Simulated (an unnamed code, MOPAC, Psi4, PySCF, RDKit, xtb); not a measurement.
Dimer: C2H2 (SMILES C#C) (first 4 atoms) with C2H2 (SMILES C#C); geometry from B3LYP-D3(BJ)/def2-TZVP.
(charge 0, multiplicity 1):
```xyz
8

C      0.027    -0.064    -1.162
C     -0.018     0.009     0.033
H      0.067    -0.128    -2.222
H     -0.056     0.071     1.096
C     -0.358     0.509     3.804
C      0.346    -0.455     3.720
H     -0.982     1.366     3.883
H      0.971    -1.312     3.645
```

```csv
level,interaction energy (kcal/mol),"minus MP2/CBS(aug-cc-pVTZ, aug-cc-pVQZ) + ΔCCSD(T)/aug-cc-pVDZ",cost
MMFF94,0.47,1.95,-
UFF,0.13,1.61,-
PM6,-0.45,1.03,-
PM7,-0.82,0.67,-
GFN1-xTB,-0.64,0.85,-
GFN2-xTB,-1.49,-0.01,-
HF/STO-3G (no counterpoise),-0.43,1.06,-
HF/aug-cc-pVDZ,-0.37,1.11,-
HF/aug-cc-pVTZ,-0.41,1.07,-
HF/aug-cc-pVQZ,-0.42,1.07,-
SVWN5/def2-TZVPPD,-2.36,-0.87,×0.9
PBE-D3(BJ)/def2-TZVPPD,-1.81,-0.33,×1
PBE-D4/def2-TZVPPD,-1.76,-0.28,×1
BLYP/def2-TZVPPD,-0.30,1.18,×1
BLYP-D3(BJ)/def2-TZVPPD,-1.49,-0.01,×1
BLYP-D4/def2-TZVPPD,-1.37,0.12,×1
r2SCAN/def2-TZVPPD,-1.21,0.28,×2
r2SCAN-D3(BJ)/def2-TZVPPD,-1.49,0.00,×2
B97M-V/def2-TZVPPD,-1.54,-0.06,×3
B3LYP/3-21G (no counterpoise),-1.94,-0.45,-
B3LYP/6-311+G** (no counterpoise),-0.73,0.75,-
B3LYP/def2-TZVPPD,-0.65,0.83,×1
B3LYP-D4/def2-TZVPPD,-1.52,-0.03,×1
PBE0/def2-TZVPPD,-1.17,0.31,×1
BHLYP-D4/def2-TZVPPD,-1.64,-0.16,×1
M06-2X/def2-TZVPPD,-1.31,0.18,-
CAM-B3LYP/def2-TZVPPD,-0.99,0.49,×2
CAM-B3LYP-D3(BJ)/def2-TZVPPD,-1.61,-0.12,×2
CAM-B3LYP-D4/def2-TZVPPD,-1.58,-0.09,×2
wB97X-V/def2-TZVPPD,-1.49,0.00,×3
wB97M-V/def2-TZVPPD,-1.46,0.02,×3
B2PLYP-D4/def2-TZVPPD,-1.42,0.07,×3
MP2/6-31G* (no counterpoise),-2.01,-0.53,-
MP2/aug-cc-pVDZ,-1.29,0.20,-
MP2/aug-cc-pVTZ,-1.53,-0.05,×1
"MP2/CBS(aug-cc-pVTZ, aug-cc-pVQZ)",-1.62,-0.14,×5
SCS-MP2/aug-cc-pVDZ,-0.97,0.51,-
SCS-MP2/aug-cc-pVQZ,-1.25,0.23,-
"MP2/CBS(aug-cc-pVTZ, aug-cc-pVQZ) + ΔCCSD(T)/aug-cc-pVDZ",-1.48,0.00,×10
SAPT0/jun-cc-pV(D+d)Z,-1.35,0.13,-
```

 The comparison column counts from a level with limits of its own.

The rows run from -2.36 (SVWN5/def2-TZVPPD) to 0.47 kcal/mol (MMFF94). The dispersion term adds -1.19 in BLYP-D3(BJ), -1.07 in BLYP-D4, -0.28 in r2SCAN-D3(BJ). The 10 functionals in def2-TZVPPD without D3 or D4 span 2.06, from SVWN5 to BLYP.

Interaction energies are E(AB) − E(A) − E(B) at the monomers' geometry in the complex; basis-set methods are counterpoise corrected. Rows marked so take none. RDKit's UFF carries no charges.

Correlated levels freeze the cores. CBS(a, b) extrapolates the correlation energy as X⁻³ and adds the Hartree–Fock energy of set b. Rows in 3-21G, 6-311+G**, 6-31G*, STO-3G carry no dispersion term and start afresh at each structure (6-31G* with six Cartesian d functions). MP2/6-31G* freezes PySCF's default core. The state that PM6, PM7 reach isn't checked; PM7 holds dispersion and hydrogen-bond terms.

Run with the unnamed code; MOPAC for PM6, PM7 (differences of heats of formation); Psi4 for SAPT; PySCF for 3-21G rows, 6-311+G** rows, 6-31G* rows, M06-2X, STO-3G rows, the dispersion terms; RDKit for the force fields; xtb for the GFN methods.

Costs are rough ratios of core time to PBE/def2-TZVPPD (about 4 s over the structures, on one shared machine); a dash marks a level with no comparable run of its own.
